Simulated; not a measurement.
A set of cells, compared by their volume per atom.

Cell A: Zr (hcp, P6₃/mmc), 2 atoms in the cell, k-point mesh 24×24×12 on the run's own vectors.
```
Zr
1.0
    3.23061     0.00000     0.00000
   -1.61530     2.79779     0.00000
    0.00000     0.00000     5.17782
Zr
2
Direct
  0.33333   0.66667   0.25000
  0.66667   0.33333   0.75000
```

Cell B: Zr (P6/mmm), 3 atoms in the cell; this is a structure built by hand that this text hasn't matched to a measured one, k-point mesh 20×18×18 on the run's own vectors.
```
Zr
1.0
    0.00000     0.00000     3.14530
    5.04690     0.00000     0.00000
   -2.52345     4.37074     0.00000
Zr
3
Direct
  0.00000   0.00000   0.00000
  0.50000   0.33333   0.66667
  0.50000   0.66667   0.33333
```

Computed with an electronic-structure code (plane waves, PAW), the program's default PAW set. Each column's cells are at rest at that level. The structures are the rest points that the relaxations reached, not proven lowest. The meshes named are those of the closing points.

Values (Å³):

| cell | PBE | r2SCAN (own geometry) |
|---|---|---|
| A | 23.40 | 23.52 |
| B | 23.13 | 23.15 |

With PBE the value of A exceeds that of B by 0.27 Å³. With r2SCAN (own geometry) the value of A exceeds that of B by 0.37 Å³.

The program is a code for electronic structure.
